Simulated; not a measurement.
C4H7NO can be A, `CN(C)C#CO`, or B, `CC1C=NCO1`.

Isolated molecules relaxed with PBE0-D4/def2-TZVP; ΔE leaves out vibrations. CBS: MP2 limit from def2 TZ/QZ plus the TZ coupled-cluster correction, frozen cores. Functionals use def2-TZVPP. B3LYP here is the variant with VWN-RPA as its local correlation; programs differ in this. One conformer a species, not always the lowest.

(1) Which isomer does CCSD(T)/CBS put lower? Give the gap. (An estimate is asked.)

(2) Give E(B) − E(A) in kcal/mol with CCSD(T)/def2-TZVPP, MP2/def2-TZVPP, r2SCAN-D4, B3LYP, B2PLYP, CCSD/def2-TZVPP, PBE-D4. (Best estimate.)

Largest T1 diagnostic: 0.012.

Results:

(1) The calculation gave: B, by 52.0 kcal/mol.

(2) The program gave: CCSD(T)/def2-TZVPP -53.0, MP2/def2-TZVPP -50.7, r2SCAN-D4 -52.0, B3LYP -46.9, B2PLYP -48.6, CCSD/def2-TZVPP -52.8, PBE-D4 -49.1. None reverses the order clearly.

The D4 term adds −1.2 kcal/mol with B3LYP and −0.6 kcal/mol with PBE0; it sums over pairs of atoms, weighted by their polarisabilities, and B3LYP, whose exchange is more repulsive, gets the larger term. From PBE to PBE0 (25 % exact exchange), in def2-TZVPP and without D4, E(B) − E(A) moves by −2.8 kcal/mol.

Wall-clock times of runs on species here (13 atoms): PBE-D4/def2-TZVPP single point (2 runs), 2.4 to 2.8 s each; CCSD(T)/def2-TZVPP single point (2 runs), 3 to 3.1 min each. They ran on 4 threads of Intel Xeon Platinum 8488C (where recorded). Some hosts were shared, and the program was a development build.
